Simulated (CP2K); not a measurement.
# C4H10P+ (SMILES C=C[PH+](C)C): MNDO

What is the vertical singlet–triplet gap of C4H10P+ at MNDO? The job is set up through an ASE script.

The calculation is run with CP2K 2026.2.

5 further runs of the same task are left out: 4 that didn't finish, 1 set aside as unsound or not needed.

## Step 1: The molecule

The species is C4H10P+ (15 atoms), meant as a singlet with charge +1. As SMILES, `C=C[PH+](C)C`. Geometry: relaxed at GFN2-xTB. This is one conformer, not always the lowest.

Bond lengths: C1–C2 1.326 Å, C2–P3 1.800 Å, P3–C4 1.806 Å, P3–C5 1.806 Å, C1–H6 1.078 Å, C1–H7 1.079 Å, C2–H8 1.082 Å, P3–H9 1.378 Å, C4–H10 1.090 Å, C4–H11 1.091 Å, C4–H12 1.090 Å, C5–H13 1.091 Å, C5–H14 1.090 Å, C5–H15 1.090 Å. Some angles: C1–C2–P3 122.2°, C2–P3–C4 111.8°, C2–P3–C5 111.7°, C4–P3–C5 110.2°, C1–C2–H8 121.9°, P3–C2–H8 116.0°, C2–C1–H6 121.4°, C2–C1–H7 122.7°, C2–P3–H9 106.7°, C4–P3–H9 108.1°.

## Step 2: Energy and gradient at MNDO

calc.py reads:

```python
import numpy as np
from ase import Atoms
from ase.calculators.cp2k import CP2K

atoms = Atoms(['C', 'C', 'P', 'C', 'C', 'H', 'H', 'H', 'H', 'H', 'H', 'H', 'H', 'H', 'H'],
              positions=[(-1.953030, -0.745020, -0.645600),
                         (-1.168020, -0.939700, 0.405170),
                         (0.423500, -0.116200, 0.578400),
                         (1.558010, -0.564410, -0.753230),
                         (0.242050, 1.678920, 0.667140),
                         (-2.903590, -1.244420, -0.735970),
                         (-1.687700, -0.085010, -1.457090),
                         (-1.447730, -1.604430, 1.211820),
                         (0.966820, -0.550690, 1.768410),
                         (2.521580, -0.078300, -0.599100),
                         (1.141690, -0.240390, -1.708330),
                         (1.697070, -1.645290, -0.776550),
                         (-0.195370, 2.045090, -0.262900),
                         (1.217770, 2.143170, 0.811680),
                         (-0.413050, 1.946700, 1.496160)])
atoms.set_cell([21.4, 19.8, 19.5])
atoms.center()
template = """
&FORCE_EVAL
   METHOD Quickstep
   &DFT
      CHARGE 1
      &QS
         METHOD MNDO
         EPS_DEFAULT 1.0E-10
         &SE
            &COULOMB
               CUTOFF [angstrom] 50
               RC_RANGE [angstrom] 0
            &END COULOMB
            &EXCHANGE
               CUTOFF [angstrom] 50
               RC_RANGE [angstrom] 0
            &END EXCHANGE
         &END SE
      &END QS
      &POISSON
         PERIODIC NONE
         POISSON_SOLVER ANALYTIC
      &END POISSON
      &SCF
         SCF_GUESS ATOMIC
         EPS_SCF 1.0E-07
         MAX_SCF 80
         ADDED_MOS 4
         &DIAGONALIZATION
            ALGORITHM STANDARD
         &END DIAGONALIZATION
         &MIXING
            METHOD DIRECT_P_MIXING
            ALPHA 0.4
         &END MIXING
      &END SCF
      &PRINT
         &MOMENTS
            PERIODIC F
            REFERENCE COM
            MAX_MOMENT 1
         &END MOMENTS
         &MO ON
            ENERGIES T
            OCCUPATION_NUMBERS T
            NDIGITS 6
            &EACH
               QS_SCF 0
            &END EACH
            ADD_LAST NUMERIC
         &END MO
         &HIRSHFELD OFF
         &END HIRSHFELD
      &END PRINT
   &END DFT
   &SUBSYS
   &END SUBSYS
&END FORCE_EVAL
"""
calculator = CP2K(command="cp2k.psmp -s", label="run", inp=template, basis_set=None, basis_set_file=None, potential_file=None, pseudo_potential=None, xc=None, cutoff=None, max_scf=None, charge=None, uks=False,
            force_eval_method=None, print_level="LOW", poisson_solver=None, stress_tensor=False)
atoms.calc = calculator
e = atoms.get_potential_energy()
f = atoms.get_forces()
print(f"energy = {e:.6f} eV")
print("forces (eV/angstrom):")
for s, v in zip(atoms.get_chemical_symbols(), f):
    print(f"{s:2s} {v[0]:10.5f} {v[1]:10.5f} {v[2]:10.5f}")
```

Started as:

```
OMP_NUM_THREADS=1 python calc.py
```

Output:

```text
energy = -802.402123 eV
forces (eV/angstrom):
C     0.17628    0.24467   -0.22676
C     1.27521    0.45689    0.46922
P    -0.81425   -0.45375   -0.01785
C    -0.13186   -0.05142    0.11706
C    -0.06211   -0.17722    0.04493
H    -0.56329   -0.23612   -0.15054
H    -0.10703    0.24196   -0.48954
H     0.43185    0.00816    0.39029
H    -0.21031    0.14311   -0.42236
H     0.37776    0.32834    0.32317
H    -0.36243    0.24782   -0.33409
H    -0.07358   -0.55882    0.22209
H    -0.19507   -0.03725   -0.51590
H     0.58717   -0.02725    0.09847
H    -0.32832   -0.12913    0.49179
```

run.out:

```text
CP2K| version string:                                       CP2K version 2026.2
 CP2K| Input file name                                                   run.inp

 GLOBAL| Basis set file name                                           BASIS_SET
 GLOBAL| Potential file name                                           POTENTIAL
 GLOBAL| Coordinate file name                                      __STD_INPUT__
 GLOBAL| Method name                                                        CP2K
 GLOBAL| Project name                                                        run
 GLOBAL| Run type                                                   ENERGY_FORCE
 GLOBAL| FFT library                                                       FFTW3
 GLOBAL| Diagonalization library                                       ScaLAPACK
 GLOBAL| Global print level                                                  LOW
 GLOBAL| Total number of message passing processes                             1
 GLOBAL| Number of threads for this process                                    1
 GLOBAL| CPU model name                                 Intel(R) Xeon(R) 6975P-C

 GENERATE|  Preliminary Number of Bonds generated:                             0
 GENERATE|  Achieved consistency in connectivity generation.

 *** WARNING in qs_kind_types.F:2264 :: Information provided in the input ***
[... 5 lines left out ...]
 *** WARNING in qs_kind_types.F:2264 :: Information provided in the input ***
[... 75 lines left out ...]
  *** SCF run converged in    17 steps ***
[... 9 lines left out ...]
  Heat of formation [kcal/mol]:                               164.55027182276493
[... 14 lines left out ...]
 SE_DIPOLE| Moment [a.u.]          -0.40550264      -0.13680962      -0.16115930
[... 1 line left out ...]
 SE_DIPOLE| Derivative [a.u.]       0.00000000       0.00000000       0.00000000
[... 27 lines left out ...]
 -------------------------------------------------------------------------------
```

Run time: 1.3 s. Hardware: 1 thread of Intel Xeon 6975P-C (Granite Rapids), shared host; peak memory 0.19 GiB.

## Step 3: The triplet, same level

cp2k_ase.py reads:

```python
import numpy as np
from ase import Atoms
from ase.calculators.cp2k import CP2K

atoms = Atoms(['C', 'C', 'P', 'C', 'C', 'H', 'H', 'H', 'H', 'H', 'H', 'H', 'H', 'H', 'H'],
              positions=[(-1.953030, -0.745020, -0.645600),
                         (-1.168020, -0.939700, 0.405170),
                         (0.423500, -0.116200, 0.578400),
                         (1.558010, -0.564410, -0.753230),
                         (0.242050, 1.678920, 0.667140),
                         (-2.903590, -1.244420, -0.735970),
                         (-1.687700, -0.085010, -1.457090),
                         (-1.447730, -1.604430, 1.211820),
                         (0.966820, -0.550690, 1.768410),
                         (2.521580, -0.078300, -0.599100),
                         (1.141690, -0.240390, -1.708330),
                         (1.697070, -1.645290, -0.776550),
                         (-0.195370, 2.045090, -0.262900),
                         (1.217770, 2.143170, 0.811680),
                         (-0.413050, 1.946700, 1.496160)])
atoms.set_cell([21.4, 19.8, 19.5])
atoms.center()
inp = """
&FORCE_EVAL
  METHOD QUICKSTEP
  &DFT
    CHARGE 1
    MULTIPLICITY 3
    LSD T
    &QS
      METHOD MNDO
      EPS_DEFAULT 1.0E-10
      &SE
        &COULOMB
          CUTOFF [angstrom] 50
          RC_RANGE [angstrom] 0
        &END COULOMB
        &EXCHANGE
          CUTOFF [angstrom] 50
          RC_RANGE [angstrom] 0
        &END EXCHANGE
      &END SE
    &END QS
    &POISSON
      PERIODIC NONE
      POISSON_SOLVER ANALYTIC
    &END POISSON
    &SCF
      SCF_GUESS ATOMIC
      EPS_SCF 1.0E-07
      MAX_SCF 50
      &OT ON
        MINIMIZER DIIS
        PRECONDITIONER FULL_SINGLE_INVERSE
      &END OT
      &OUTER_SCF
        EPS_SCF 1.0E-07
        MAX_SCF 10
      &END OUTER_SCF
    &END SCF
    &PRINT
      &MOMENTS
        PERIODIC F
        REFERENCE COM
        MAX_MOMENT 1
      &END MOMENTS
      &MO_CUBES
        NLUMO 5
        NHOMO -1
        WRITE_CUBE F
      &END MO_CUBES
      &HIRSHFELD OFF
      &END HIRSHFELD
    &END PRINT
  &END DFT
  &SUBSYS
  &END SUBSYS
&END FORCE_EVAL
"""
calc = CP2K(command="cp2k.psmp -s", label="mol", inp=inp, basis_set=None, basis_set_file=None, potential_file=None, pseudo_potential=None, xc=None, cutoff=None, max_scf=None, charge=None, uks=False,
            force_eval_method=None, print_level="LOW", poisson_solver=None, stress_tensor=False)
atoms.calc = calc
print("E / eV:", round(atoms.get_potential_energy(), 6))
forces = atoms.get_forces()
print(np.array2string(forces, precision=5, suppress_small=True))
print("largest force / (eV/A): %.4f" % np.linalg.norm(forces, axis=1).max())
```

Started as:

```
OMP_NUM_THREADS=1 python cp2k_ase.py
```

Output:

```text
E / eV: -800.122755
[[-4.93997  1.59272 -7.20306]
 [ 6.28896 -0.89294  7.34629]
 [-0.72862 -0.42912  0.02297]
 [-0.09412 -0.08071  0.02469]
 [-0.09797 -0.08038  0.03245]
 [-0.52217 -0.22835 -0.1234 ]
 [-0.10235  0.21696 -0.44399]
 [ 0.39583 -0.04183  0.43905]
 [-0.19132  0.14198 -0.40274]
 [ 0.37233  0.33687  0.34108]
 [-0.37137  0.25203 -0.33562]
 [-0.07857 -0.56143  0.23024]
 [-0.19822 -0.04277 -0.52362]
 [ 0.59719 -0.04507  0.09967]
 [-0.32961 -0.13796  0.49599]]
largest force / (eV/A): 9.7117
```

mol.out:

```text
CP2K| version string:                                       CP2K version 2026.2
 CP2K| Input file name                                                   mol.inp

 GLOBAL| Basis set file name                                           BASIS_SET
 GLOBAL| Potential file name                                           POTENTIAL
 GLOBAL| Coordinate file name                                      __STD_INPUT__
 GLOBAL| Method name                                                        CP2K
 GLOBAL| Project name                                                        mol
 GLOBAL| Run type                                                   ENERGY_FORCE
 GLOBAL| FFT library                                                       FFTW3
 GLOBAL| Diagonalization library                                       ScaLAPACK
 GLOBAL| Global print level                                                  LOW
 GLOBAL| Total number of message passing processes                             1
 GLOBAL| Number of threads for this process                                    1
 GLOBAL| CPU model name                                 Intel(R) Xeon(R) 6975P-C

 GENERATE|  Preliminary Number of Bonds generated:                             0
 GENERATE|  Achieved consistency in connectivity generation.

 *** WARNING in qs_kind_types.F:2264 :: Information provided in the input ***
[... 83 lines left out ...]
  Step     Update method      Time    Convergence         Total energy    Change
[... 19 lines left out ...]
  outer SCF iter =    1 RMS gradient =   0.49E-02 energy =        -29.3393089845
[... 31 lines left out ...]
  Heat of formation [kcal/mol]:                               217.11375115061904
[... 23 lines left out ...]
  *** SCF run converged in    10 steps ***
[... 11 lines left out ...]
  outer SCF iter =    3 RMS gradient =   0.79E-07 energy =        -29.4039714894
[... 3 lines left out ...]
 SE_DIPOLE| Moment [a.u.]          -0.66859173      -0.12491756      -0.42838880
[... 3 lines left out ...]
 *** WARNING in qs_scf_post_se.F:140 :: Printing of MO cube files not ***
[... 28 lines left out ...]
 -------------------------------------------------------------------------------
```

Run time: 2.3 s. Hardware: 1 thread of Intel Xeon 6975P-C (Granite Rapids), shared host; peak memory 0.18 GiB.

## Step 4: Results

At MNDO:

| quantity | value |
| --- | --- |
| singlet: total energy | -29.48774 Eh |
| singlet: HOMO energy | -15.38 eV |
| singlet: LUMO energy | -5.70 eV |
| singlet: HOMO–LUMO gap | 9.68 eV |
| singlet: heat of formation | 164.6 kcal/mol |
| triplet: total energy | -29.40397 Eh |
| triplet: heat of formation | 217.1 kcal/mol |
| vertical energy of the triplet above the singlet | 2.279 eV |

**Reading.** At this shape the triplet lies 2.28 eV (53 kcal/mol) above the singlet.
